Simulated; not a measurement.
HN, SMILES `[NH]` (charge 0, multiplicity 3).

Cartesian coordinates (Å):
SMILES: [NH]
```xyz
2

N      0.5208     0.0000     0.0000
H     -0.5208     0.0000     0.0000
```
Charge 0, spin multiplicity 3.

Question: Give the CASSCF energy and the corrected energy for frozen-core fic-MRCISD+Q@CASSCF(2e,2o)/cc-pVTZ // B3LYP-D3(BJ)/def2-TZVP run with an electronic-structure code.

Answer: 
| Quantity | Result |
|---|---|
| CASSCF energy | -54.9734 Ha |
| corrected energy | -55.1407 Ha |
| weight of the reference | 0.951 |
